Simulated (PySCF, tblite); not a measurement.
# C4H10S: bond homolysis, EPR parameters

Aim: compute the bond homolysis, EPR parameters of C4H10S (`CSC(C)C`).

Computed with tblite 0.8.0 and PySCF 2.14.0 and routines of our own; the level stands in each step. Atoms count from 0.

## (1) The system as given

15 atoms, charge 0, multiplicity 1; geometry from: start built from the parent or by distance geometry.

## (2) Geometry optimisation with GFN2-xTB

Job settings and geometry (Å):

```
{"job": {"kind": "relax", "xc": "GFN2-xTB", "basis": "xTB"}, "charge": 0, "multiplicity": 1}
C      2.062400    -0.098500    -0.253200
S      1.073900     1.296000     0.400800
C     -0.609300     0.619900     0.328100
C     -0.817300    -0.589000     1.184600
C     -1.055600     0.356600    -1.103700
H      1.752200    -0.306100    -1.289900
H      1.932200    -0.982800     0.354500
H      3.115600     0.194400    -0.235800
H     -1.258400     1.416900     0.720100
H     -1.882700    -0.888800     1.241200
H     -0.506600    -0.414600     2.229500
H     -0.271200    -1.477400     0.829200
H     -2.129000     0.108200    -1.134800
H     -0.500000    -0.479800    -1.569000
H     -0.915000     1.261000    -1.745500
```

Launch:

```console
OMP_NUM_THREADS=1 python redox_run.py task.json out
```

One launch serves the whole session: the jobs run in the order shown.

Standard output:

```text
step      E/eV     max force
  0    -459.87571    1.634
  1    -459.94361    0.549
  2    -459.95542    0.224
  3    -459.95962    0.194
  4    -459.96353    0.165
  5    -459.96630    0.176
  6    -459.96780    0.086
  7    -459.96842    0.065
  8    -459.96886    0.056
  9    -459.96921    0.057
 10    -459.96943    0.036
 11    -459.96958    0.042
 12    -459.96971    0.043
 13    -459.96986    0.037
 14    -459.96998    0.025
 15    -459.97007    0.021
 16    -459.97015    0.024
 17    -459.97022    0.026
 18    -459.97028    0.021
 19    -459.97032    0.019
 20    -459.97034    0.019
 21    -459.97038    0.019
 22    -459.97043    0.029
 23    -459.97050    0.034
 24    -459.97058    0.029
 25    -459.97065    0.022
 26    -459.97072    0.026
 27    -459.97080    0.033
 28    -459.97089    0.033
 29    -459.97096    0.022
 30    -459.97101    0.013
 31    -459.97103    0.013
 32    -459.97104    0.014
 33    -459.97105    0.011
 34    -459.97106    0.007
```

Step by step: (not every step is listed)

| step | energy from step 0 (eV) | largest force (eV/Å) |
| --- | --- | --- |
| 0 | 0.0000 | 1.6340 |
| 1 | -0.0679 | 0.5487 |
| 2 | -0.0797 | 0.2245 |
| 3 | -0.0839 | 0.1937 |
| 4 | -0.0878 | 0.1649 |
| 5 | -0.0906 | 0.1757 |
| 6 | -0.0921 | 0.0858 |
| 7 | -0.0927 | 0.0648 |
| 8 | -0.0931 | 0.0563 |
| 10 | -0.0937 | 0.0359 |
| 12 | -0.0940 | 0.0429 |
| 14 | -0.0943 | 0.0254 |
| 16 | -0.0944 | 0.0239 |
| 18 | -0.0946 | 0.0205 |
| 20 | -0.0946 | 0.0193 |
| 22 | -0.0947 | 0.0293 |
| 24 | -0.0949 | 0.0292 |
| 26 | -0.0950 | 0.0261 |
| 28 | -0.0952 | 0.0327 |
| 29 | -0.0952 | 0.0222 |
| 30 | -0.0953 | 0.0135 |
| 31 | -0.0953 | 0.0130 |
| 32 | -0.0953 | 0.0136 |
| 33 | -0.0953 | 0.0110 |
| 34 | -0.0953 | 0.0073 |

Distances of close pairs at the start and the end, largest changes first:

| bond | before (Å) | after (Å) | change (Å) |
| --- | --- | --- | --- |
| C4–H14 | 1.118 | 1.088 | -0.030 |
| S1–C2 | 1.815 | 1.840 | +0.024 |
| C2–C3 | 1.496 | 1.520 | +0.024 |
| C3–H9 | 1.108 | 1.089 | -0.020 |
| C4–H13 | 1.107 | 1.088 | -0.018 |
| C3–H10 | 1.104 | 1.087 | -0.016 |
| C0–H5 | 1.102 | 1.086 | -0.016 |
| C0–S1 | 1.830 | 1.816 | -0.014 |

The end geometry stands in the next job.

## (3) Vibrational analysis with GFN2-xTB

Job settings and geometry (Å):

```
{"job": {"kind": "ir", "xc": "GFN2-xTB", "basis": "xTB"}, "charge": 0, "multiplicity": 1}
C      2.064136    -0.099464    -0.258194
S      1.067308     1.262638     0.410959
C     -0.648555     0.606085     0.316080
C     -0.829148    -0.615392     1.202062
C     -1.071795     0.353330    -1.121475
H      1.780683    -0.299838    -1.286716
H      1.951579    -0.985107     0.359442
H      3.093061     0.243168    -0.222215
H     -1.223838     1.441818     0.724285
H     -1.884991    -0.872518     1.264713
H     -0.461188    -0.414392     2.205479
H     -0.295211    -1.472921     0.797470
H     -2.137634     0.135296    -1.158532
H     -0.537543    -0.496290    -1.542130
H     -0.875691     1.229565    -1.735053
```

Standard output:

```text
mode    cm-1     km/mol
  1      41.3      2.86
  2     140.8      1.34
  3     214.0      0.50
  4     217.0      0.75
  5     230.2      0.19
  6     297.8      2.87
  7     328.5      0.21
  8     446.3      0.56
  9     625.7      1.06
 10     731.7     12.53
 11     924.9      1.89
 12     935.0      1.26
 13     942.2     11.76
 14     945.3      0.50
 15     976.0      0.01
 16    1073.6     25.41
 17    1142.5      5.89
 18    1166.6     10.14
 19    1250.3     18.34
 20    1298.5      4.84
 21    1310.7      2.22
 22    1401.1      7.96
 23    1413.4      2.90
 24    1450.3      5.26
 25    1455.3      5.64
 26    1487.5      1.18
 27    1496.6      0.14
 28    1498.0      8.37
 29    1502.4      2.31
 30    2951.2     14.79
 31    3018.3      0.77
 32    3022.2     72.13
 33    3027.8      1.29
 34    3028.6      3.06
 35    3034.1     48.96
 36    3035.0      9.82
 37    3041.7     19.58
 38    3042.1     21.79
 39    3060.6      4.93
ZPE 342.162  H(298)-E 364.686  G(298)-E 260.468 kJ/mol  S 349.55 J/(mol K)
```

Which atoms move in the most intense modes:

| cm⁻¹ | km/mol | atoms |
| --- | --- | --- |
| 732 | 12.5 | C0 56 %, S1 33 % |
| 1074 | 25.4 | H8 22 %, H9 14 %, H12 14 %, C2 12 % |
| 1250 | 18.3 | H8 67 %, C2 14 % |
| 2951 | 14.8 | H8 92 % |
| 3022 | 72.1 | H9 40 %, H12 33 % |
| 3034 | 49.0 | H11 39 %, H13 31 % |
| 3042 | 19.6 | H14 89 % |
| 3042 | 21.8 | H10 88 % |

## (4) Optimising the geometry at PBE0-D3(BJ)/def2-SVP

Settings changed since step 3:

```diff
@@ -1,2 +1,2 @@
-{"job": {"kind": "ir", "xc": "GFN2-xTB", "basis": "xTB"}, "charge": 0, "multiplicity": 1}
+{"job": {"xc": "PBE0", "basis": "def2-SVP", "d3": "d3bj", "grid": 1, "kind": "geom"}, "charge": 0, "multiplicity": 1}
 C      2.064136    -0.099464    -0.258194
```

Standard output:

```text
step   0  E = -556.07233492  max force = 0.013568
step   1  E = -556.07407596  max force = 0.002404
step   2  E = -556.07411473  max force = 0.000294
step   3  E = -556.07411822  max force = 0.000130
optimisation converged
```

It took 18 s on 1 thread of Intel Xeon Platinum 8375C at 2.90GHz, shared host.

Along the way:

| step | energy from step 0 (eV) | largest force component (eV/Å) |
| --- | --- | --- |
| 0 | 0.0000 | 0.6977 |
| 1 | -0.0474 | 0.1236 |
| 2 | -0.0484 | 0.0151 |
| 3 | -0.0485 | 0.0067 |

Distances of close pairs at the start and the end, largest changes first:

| bond | before (Å) | after (Å) | change (Å) |
| --- | --- | --- | --- |
| C0–H5 | 1.086 | 1.100 | +0.014 |
| C0–H6 | 1.086 | 1.100 | +0.014 |
| C0–H7 | 1.085 | 1.099 | +0.014 |
| C3–H9 | 1.089 | 1.102 | +0.014 |
| C4–H12 | 1.089 | 1.102 | +0.014 |
| C4–H13 | 1.088 | 1.102 | +0.013 |
| C3–H11 | 1.088 | 1.101 | +0.013 |
| C3–H10 | 1.087 | 1.099 | +0.012 |

The end geometry stands in the next job.

| at the end point | value |
| --- | --- |
| point group (found at 0.08 Å tolerance) | Cs |
| rotational constants (GHz, main isotopes) | 5.112, 2.769, 2.571 |
| dipole moment (D) | 1.58 |

## (5) Single point (C4H10S): M06-2X/def2-TZVP

Geometry: PBE0-D3(BJ)/def2-SVP.

Job settings and geometry (Å):

```
{"job": {"kind": "sp", "xc": "M06-2X", "basis": "def2-TZVP", "grid": 3}, "charge": 0, "multiplicity": 1}
C      2.050592    -0.144231    -0.291592
S      1.114674     1.237687     0.394633
C     -0.606364     0.619143     0.324562
C     -0.831011    -0.588017     1.222223
C     -1.087711     0.392093    -1.100487
H      1.773403    -0.361446    -1.333695
H      1.954951    -1.056390     0.315743
H      3.104313     0.167677    -0.275877
H     -1.153832     1.478764     0.747767
H     -1.900378    -0.853600     1.251252
H     -0.493574    -0.386889     2.248909
H     -0.287190    -1.470610     0.850057
H     -2.161701     0.144328    -1.110564
H     -0.556069    -0.449006    -1.572963
H     -0.929979     1.286572    -1.719655
```

Standard output:

```text
coarse grid: 51760 points
cycle   1  E = -556.5783838184  dE =  4.013e-01  |g| = 2.926e-01  |ddm| = 2.582e+00
cycle   2  E = -556.5956575716  dE = -1.727e-02  |g| = 1.849e-01  |ddm| = 4.842e-01
cycle   3  E = -556.6039264241  dE = -8.269e-03  |g| = 3.707e-02  |ddm| = 1.856e-01
cycle   4  E = -556.6042267729  dE = -3.003e-04  |g| = 1.045e-02  |ddm| = 3.491e-02
cycle   5  E = -556.6042518353  dE = -2.506e-05  |g| = 3.979e-03  |ddm| = 1.242e-02
cycle   6  E = -556.6042557079  dE = -3.873e-06  |g| = 1.051e-03  |ddm| = 3.829e-03
final grid: 173432 points
cycle   7  E = -556.6050636093  dE = -9.228e-06  |g| = 1.803e-03  |ddm| = 1.270e-02
cycle   8  E = -556.6050637598  dE = -1.505e-07  |g| = 1.490e-03  |ddm| = 2.409e-03
cycle   9  E = -556.6050642673  dE = -5.075e-07  |g| = 2.653e-04  |ddm| = 1.208e-03
cycle  10  E = -556.6050642842  dE = -1.696e-08  |g| = 6.817e-05  |ddm| = 2.594e-04
cycle  11  E = -556.6050642855  dE = -1.292e-09  |g| = 2.395e-05  |ddm| = 9.202e-05
converged SCF energy = -556.6050642855
```

It took 22 s on 1 thread of Intel Xeon Platinum 8375C at 2.90GHz, shared host.

## (6) Optimising the geometry with GFN2-xTB

This step treats CH₃S radical, labelled `C[S]` (the label fixes atoms and charge, not where charge and spin sit).

Job settings and geometry (Å):

```
{"job": {"kind": "relax", "xc": "GFN2-xTB", "basis": "xTB"}, "charge": 0, "multiplicity": 2}
C      2.066800    -0.150300    -0.296900
S      1.103900     1.246300     0.371600
H      1.790900    -0.369100    -1.330500
H      1.952500    -1.041800     0.295100
H      3.101100     0.163800    -0.264500
```

Standard output:

```text
step      E/eV     max force
  0    -186.81750    0.731
  1    -186.82975    0.469
  2    -186.83828    0.324
  3    -186.84253    0.320
  4    -186.84622    0.201
  5    -186.84736    0.120
  6    -186.84789    0.080
  7    -186.84820    0.076
  8    -186.84841    0.039
  9    -186.84852    0.028
 10    -186.84855    0.012
 11    -186.84856    0.004
```

Along the way:

| step | energy from step 0 (eV) | largest force (eV/Å) |
| --- | --- | --- |
| 0 | 0.0000 | 0.7308 |
| 1 | -0.0122 | 0.4687 |
| 2 | -0.0208 | 0.3240 |
| 3 | -0.0250 | 0.3199 |
| 4 | -0.0287 | 0.2009 |
| 5 | -0.0299 | 0.1202 |
| 6 | -0.0304 | 0.0797 |
| 7 | -0.0307 | 0.0756 |
| 8 | -0.0309 | 0.0388 |
| 9 | -0.0310 | 0.0284 |
| 10 | -0.0310 | 0.0124 |
| 11 | -0.0311 | 0.0042 |

Distances of close pairs at the start and the end, largest changes first:

| bond | before (Å) | after (Å) | change (Å) |
| --- | --- | --- | --- |
| C0–S1 | 1.823 | 1.792 | -0.031 |
| C0–H3 | 1.076 | 1.087 | +0.011 |
| C0–H4 | 1.081 | 1.087 | +0.006 |
| C0–H2 | 1.092 | 1.087 | -0.005 |

The end geometry stands in the next job.

## (7) Harmonic vibrations with GFN2-xTB

Job settings and geometry (Å):

```
{"job": {"kind": "ir", "xc": "GFN2-xTB", "basis": "xTB"}, "charge": 0, "multiplicity": 2}
C      2.084426    -0.140309    -0.298636
S      1.093577     1.202322     0.355232
H      1.774934    -0.340879    -1.321250
H      1.930761    -1.023509     0.316366
H      3.131479     0.151378    -0.276870
```

Standard output:

```text
mode    cm-1     km/mol
  1     759.7     22.66
  2     902.8      3.51
  3     903.1      3.49
  4    1305.7      0.19
  5    1421.9      8.80
  6    1422.2      8.82
  7    3016.1      0.02
  8    3020.0      2.21
  9    3020.4      2.21
ZPE 94.337  H(298)-E 104.836  G(298)-E 33.464 kJ/mol  S 239.38 J/(mol K)
```

Which atoms move in the most intense modes:

| cm⁻¹ | km/mol | atoms |
| --- | --- | --- |
| 760 | 22.7 | C0 60 %, S1 32 % |
| 903 | 3.5 | H2 46 %, H3 31 %, C0 14 % |
| 903 | 3.5 | H4 49 %, H3 26 %, C0 14 % |
| 1306 | 0.2 | H4 29 %, H3 29 %, H2 29 %, C0 13 % |
| 1422 | 8.8 | H4 52 %, H3 24 %, H2 18 % |
| 1422 | 8.8 | H2 45 %, H3 39 %, H4 11 % |
| 3020 | 2.2 | H3 54 %, H4 32 % |
| 3020 | 2.2 | H2 63 %, H4 26 % |

## (8) Optimising the geometry at PBE0-D3(BJ)/def2-SVP

This step treats CH3S radical, labelled `C[S]` (the label fixes atoms and charge, not where charge and spin sit).

Job settings and geometry (Å):

```
{"job": {"xc": "PBE0", "basis": "def2-SVP", "d3": "d3bj", "grid": 1, "kind": "geom"}, "charge": 0, "multiplicity": 2}
C      2.084426    -0.140309    -0.298636
S      1.093577     1.202322     0.355232
H      1.774934    -0.340879    -1.321250
H      1.930761    -1.023509     0.316366
H      3.131479     0.151378    -0.276870
```

Standard output:

```text
step   0  E = -437.71207519  max force = 0.014508
step   1  E = -437.71311371  max force = 0.001746
step   2  E = -437.71313789  max force = 0.000819
step   3  E = -437.71316310  max force = 0.001220
step   4  E = -437.71317533  max force = 0.001155
step   5  E = -437.71318628  max force = 0.000310
optimisation converged
```

Run time: 5.2 s. Hardware: 1 thread of Intel Xeon Platinum 8375C at 2.90GHz, shared host.

The steps of the relaxation:

| step | energy from step 0 (eV) | largest force component (eV/Å) |
| --- | --- | --- |
| 0 | 0.0000 | 0.7460 |
| 1 | -0.0283 | 0.0898 |
| 2 | -0.0289 | 0.0421 |
| 3 | -0.0296 | 0.0627 |
| 4 | -0.0299 | 0.0594 |
| 5 | -0.0302 | 0.0159 |

Distances of close pairs at the start and the end, largest changes first:

| bond | before (Å) | after (Å) | change (Å) |
| --- | --- | --- | --- |
| C0–H2 | 1.087 | 1.104 | +0.017 |
| C0–H4 | 1.087 | 1.100 | +0.013 |
| C0–H3 | 1.087 | 1.100 | +0.013 |
| C0–S1 | 1.792 | 1.788 | -0.005 |

Where it ended (Å):

```
C     2.0917   -0.1240   -0.2628
S     1.0136    1.1911    0.2883
H     1.7991   -0.3544   -1.3026
H     1.9624   -1.0441    0.3265
H     3.1492    0.1799   -0.2760
```

| at the end point | value |
| --- | --- |
| rotational constants (GHz, main isotopes) | 157.0, 13.487, 13.460 |
| dipole moment (D) | 1.66 |
| ⟨S²⟩ | 0.753 |

## (9) Relaxing the molecule with GFN2-xTB

This step treats C3H7 radical, labelled `C[CH]C` (the label fixes atoms and charge, not where charge and spin sit).

Job settings and geometry (Å):

```
{"job": {"kind": "relax", "xc": "GFN2-xTB", "basis": "xTB"}, "charge": 0, "multiplicity": 2}
C     -0.590100     0.613000     0.319300
C     -0.841700    -0.579400     1.199200
C     -1.070300     0.384500    -1.097300
H     -1.156300     1.493400     0.727200
H     -1.903600    -0.857400     1.262600
H     -0.504600    -0.388600     2.240100
H     -0.286800    -1.464800     0.839100
H     -2.150300     0.153300    -1.105500
H     -0.547100    -0.455800    -1.574200
H     -0.939300     1.283900    -1.714400
```

Standard output:

```text
step      E/eV     max force
  0    -269.24048    2.862
  1    -269.37454    1.725
  2    -269.45244    0.605
  3    -269.47433    0.452
  4    -269.49308    0.530
  5    -269.51620    0.576
  6    -269.54095    0.486
  7    -269.56198    0.441
  8    -269.57928    0.321
  9    -269.59018    0.299
 10    -269.59642    0.178
 11    -269.59948    0.124
 12    -269.60145    0.101
 13    -269.60288    0.102
 14    -269.60341    0.058
 15    -269.60357    0.040
 16    -269.60375    0.041
 17    -269.60398    0.057
 18    -269.60418    0.042
 19    -269.60430    0.025
 20    -269.60440    0.035
 21    -269.60451    0.042
 22    -269.60466    0.041
 23    -269.60477    0.027
 24    -269.60483    0.023
 25    -269.60489    0.025
 26    -269.60496    0.029
 27    -269.60501    0.021
 28    -269.60504    0.013
 29    -269.60505    0.012
 30    -269.60506    0.014
 31    -269.60509    0.021
 32    -269.60513    0.022
 33    -269.60518    0.023
 34    -269.60523    0.026
 35    -269.60531    0.032
 36    -269.60545    0.050
 37    -269.60569    0.070
 38    -269.60601    0.079
 39    -269.60641    0.066
 40    -269.60684    0.065
 41    -269.60732    0.063
 42    -269.60800    0.074
 43    -269.60848    0.083
 44    -269.60831    0.071
 45    -269.60874    0.026
 46    -269.60878    0.025
 47    -269.60886    0.023
 48    -269.60889    0.014
 49    -269.60892    0.012
 50    -269.60893    0.006
```

Step by step: (not every step is listed)

| step | energy from step 0 (eV) | largest force (eV/Å) |
| --- | --- | --- |
| 0 | 0.0000 | 2.8617 |
| 1 | -0.1341 | 1.7250 |
| 2 | -0.2120 | 0.6048 |
| 3 | -0.2339 | 0.4525 |
| 4 | -0.2526 | 0.5298 |
| 5 | -0.2757 | 0.5764 |
| 6 | -0.3005 | 0.4861 |
| 7 | -0.3215 | 0.4406 |
| 8 | -0.3388 | 0.3215 |
| 11 | -0.3590 | 0.1240 |
| 14 | -0.3629 | 0.0575 |
| 17 | -0.3635 | 0.0566 |
| 20 | -0.3639 | 0.0352 |
| 23 | -0.3643 | 0.0269 |
| 26 | -0.3645 | 0.0286 |
| 29 | -0.3646 | 0.0119 |
| 32 | -0.3646 | 0.0222 |
| 35 | -0.3648 | 0.0322 |
| 38 | -0.3655 | 0.0789 |
| 41 | -0.3668 | 0.0631 |
| 44 | -0.3678 | 0.0711 |
| 45 | -0.3683 | 0.0263 |
| 46 | -0.3683 | 0.0247 |
| 47 | -0.3684 | 0.0235 |
| 48 | -0.3684 | 0.0145 |
| 49 | -0.3684 | 0.0124 |
| 50 | -0.3684 | 0.0063 |

Distances of close pairs at the start and the end, largest changes first:

| bond | before (Å) | after (Å) | change (Å) |
| --- | --- | --- | --- |
| C0–H3 | 1.123 | 1.077 | -0.047 |
| C0–C2 | 1.513 | 1.478 | -0.035 |
| C0–C1 | 1.503 | 1.478 | -0.025 |
| C1–H5 | 1.111 | 1.090 | -0.020 |
| C1–H6 | 1.105 | 1.089 | -0.016 |
| C2–H8 | 1.099 | 1.090 | -0.009 |
| C2–H9 | 1.099 | 1.090 | -0.008 |
| C2–H7 | 1.105 | 1.099 | -0.005 |

The final coordinates are the input of the step that follows.

## (10) Harmonic vibrations with GFN2-xTB

Job settings and geometry (Å):

```
{"job": {"kind": "ir", "xc": "GFN2-xTB", "basis": "xTB"}, "charge": 0, "multiplicity": 2}
C     -0.973268     0.557578     0.333621
C     -0.844556    -0.602858     1.239631
C     -1.100947     0.392837    -1.129492
H     -1.180043     1.523495     0.761985
H     -1.827034    -0.973875     1.563956
H     -0.295976    -0.336156     2.143321
H     -0.334943    -1.428619     0.744403
H     -2.151251     0.284094    -1.434815
H     -0.572679    -0.497311    -1.469504
H     -0.709347     1.262902    -1.657061
```

Standard output:

```text
mode    cm-1     km/mol
  1      66.4      0.10
  2      80.6      1.79
  3     387.1      6.12
  4     421.2     18.85
  5     940.9      1.55
  6     947.0      2.57
  7     957.0      0.00
  8    1029.2      3.17
  9    1168.2     10.79
 10    1181.1      4.18
 11    1343.2     35.13
 12    1393.3      8.90
 13    1405.6      2.23
 14    1465.6      0.03
 15    1475.4      6.40
 16    1481.3      0.64
 17    1484.3      3.90
 18    2853.7     18.81
 19    2859.1     62.70
 20    2993.4     39.39
 21    2993.6     27.59
 22    3004.9      0.83
 23    3009.1     67.36
 24    3106.5     63.78
ZPE 227.575  H(298)-E 243.886  G(298)-E 156.210 kJ/mol  S 294.07 J/(mol K)
```

Which atoms move in the most intense modes:

| cm⁻¹ | km/mol | atoms |
| --- | --- | --- |
| 421 | 18.9 | H3 56 %, C0 21 % |
| 1343 | 35.1 | C0 46 %, H3 25 % |
| 2854 | 18.8 | H7 49 %, H4 42 % |
| 2859 | 62.7 | H4 49 %, H7 42 % |
| 2993 | 39.4 | H5 88 % |
| 2994 | 27.6 | H9 88 % |
| 3009 | 67.4 | H6 54 %, H8 35 % |
| 3106 | 63.8 | H3 92 % |

## (11) Relaxing the molecule at PBE0-D3(BJ)/def2-SVP

This step treats C3H7 radical, labelled `C[CH]C` (the label fixes atoms and charge, not where charge and spin sit).

Settings changed since step 10:

```diff
@@ -1,2 +1,2 @@
-{"job": {"kind": "ir", "xc": "GFN2-xTB", "basis": "xTB"}, "charge": 0, "multiplicity": 2}
+{"job": {"xc": "PBE0", "basis": "def2-SVP", "d3": "d3bj", "grid": 1, "kind": "geom"}, "charge": 0, "multiplicity": 2}
 C     -0.973268     0.557578     0.333621
```

Standard output:

```text
step   0  E = -118.24343966  max force = 0.012141
step   1  E = -118.24459660  max force = 0.002737
step   2  E = -118.24467855  max force = 0.000555
step   3  E = -118.24476647  max force = 0.001462
step   4  E = -118.24478226  max force = 0.000582
step   5  E = -118.24478828  max force = 0.000080
optimisation converged
```

Wall time 11 s (1 thread of Intel Xeon Platinum 8375C at 2.90GHz, shared host).

The steps of the relaxation:

| step | energy from step 0 (eV) | largest force component (eV/Å) |
| --- | --- | --- |
| 0 | 0.0000 | 0.6243 |
| 1 | -0.0315 | 0.1407 |
| 2 | -0.0337 | 0.0285 |
| 3 | -0.0361 | 0.0752 |
| 4 | -0.0365 | 0.0299 |
| 5 | -0.0367 | 0.0041 |

Close pairs (by a distance rule), those that changed most:

| bond | before (Å) | after (Å) | change (Å) |
| --- | --- | --- | --- |
| C0–H3 | 1.077 | 1.095 | +0.018 |
| C1–H6 | 1.089 | 1.104 | +0.015 |
| C2–H8 | 1.090 | 1.104 | +0.015 |
| C1–H4 | 1.099 | 1.111 | +0.011 |
| C2–H7 | 1.099 | 1.111 | +0.011 |
| C2–H9 | 1.090 | 1.100 | +0.010 |
| C1–H5 | 1.090 | 1.100 | +0.010 |
| C0–C1 | 1.478 | 1.485 | +0.007 |

Final coordinates:

```xyz
10
charge 0, multiplicity 2
C    -0.8714    0.5672    0.3247
C    -0.8612   -0.5963    1.2466
C    -1.1212    0.3949   -1.1285
H    -0.9366    1.5733    0.7518
H    -1.8827   -0.9924    1.4285
H    -0.4403   -0.3434    2.2314
H    -0.2798   -1.4389    0.8322
H    -2.1868    0.1679   -1.3440
H    -0.5423   -0.4488   -1.5440
H    -0.8681    1.2981   -1.7039
```

| at the end point | value |
| --- | --- |
| point group (found at 0.08 Å tolerance) | Cs |
| rotational constants (GHz, main isotopes) | 37.387, 8.346, 7.464 |
| dipole moment (D) | 0.25 |
| ⟨S²⟩ | 0.755 |

## (12) Single point (CH3S radical): M06-2X/def2-TZVP

Geometry: PBE0-D3(BJ)/def2-SVP.

Job settings and geometry (Å):

```
{"job": {"kind": "sp", "xc": "M06-2X", "basis": "def2-TZVP", "grid": 3}, "charge": 0, "multiplicity": 2}
C      2.091665    -0.124004    -0.262795
S      1.013592     1.191131     0.288250
H      1.799138    -0.354359    -1.302630
H      1.962442    -1.044075     0.326489
H      3.149223     0.179947    -0.276005
```

Standard output:

```text
coarse grid: 18912 points
cycle   1  E = -438.0247795872  dE = -1.851e-02  |g| = 1.225e-01  |ddm| = 1.086e+00
cycle   2  E = -438.0368385741  dE = -1.206e-02  |g| = 6.458e-02  |ddm| = 1.776e-01
cycle   3  E = -438.0393848487  dE = -2.546e-03  |g| = 3.068e-02  |ddm| = 8.704e-02
cycle   4  E = -438.0399991681  dE = -6.143e-04  |g| = 8.890e-03  |ddm| = 2.474e-02
cycle   5  E = -438.0400813517  dE = -8.218e-05  |g| = 3.312e-03  |ddm| = 1.147e-02
cycle   6  E = -438.0400921347  dE = -1.078e-05  |g| = 8.329e-04  |ddm| = 4.129e-03
cycle   7  E = -438.0400930132  dE = -8.785e-07  |g| = 2.102e-04  |ddm| = 1.254e-03
final grid: 62424 points
cycle   8  E = -438.0400551352  dE = -3.621e-06  |g| = 6.736e-04  |ddm| = 3.925e-03
cycle   9  E = -438.0400552014  dE = -6.617e-08  |g| = 5.840e-04  |ddm| = 8.403e-04
cycle  10  E = -438.0400553690  dE = -1.676e-07  |g| = 8.348e-05  |ddm| = 3.733e-04
cycle  11  E = -438.0400553739  dE = -4.918e-09  |g| = 2.160e-05  |ddm| = 9.992e-05
converged SCF energy = -438.0400553739
```

It took 3.3 s on 1 thread of Intel Xeon Platinum 8375C at 2.90GHz, shared host.

(Continued in part 2 of 4.)
